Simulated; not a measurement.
Chalcopyrite AgGaSe2, treated with PBE-D4 (PAW).

Settings: plane-wave cutoff 520 eV, 8×8×8 k mesh, Fermi–Dirac smearing 0.01 eV, no spin polarisation, scalar-relativistic PAW data made under PBE.

Results at a series of volumes:

| V (Å³/atom) | E − E_lowest (meV/atom) | P (GPa) |
|---|---|---|
| 23.561 | 7.68 | 2.606 |
| 24.052 | 1.84 | 1.229 |
| 24.543 | 0.00 | -0.003 |
| 25.033 | 1.73 | -1.103 |
| 25.524 | 6.63 | -2.080 |

Problem. What bulk modulus B0 and pressure derivative B′ does a third-order Birch–Murnaghan fit give?

Solution. V0 = 24.541 Å³/atom, B0 = 58.1 GPa, B′ = 4.7 (fit to the energies at full precision).

Shape and atoms are relaxed at each volume.

Note: the bulk modulus comes from volumes at which shape and atoms were relaxed.

The program is a first-principles code.
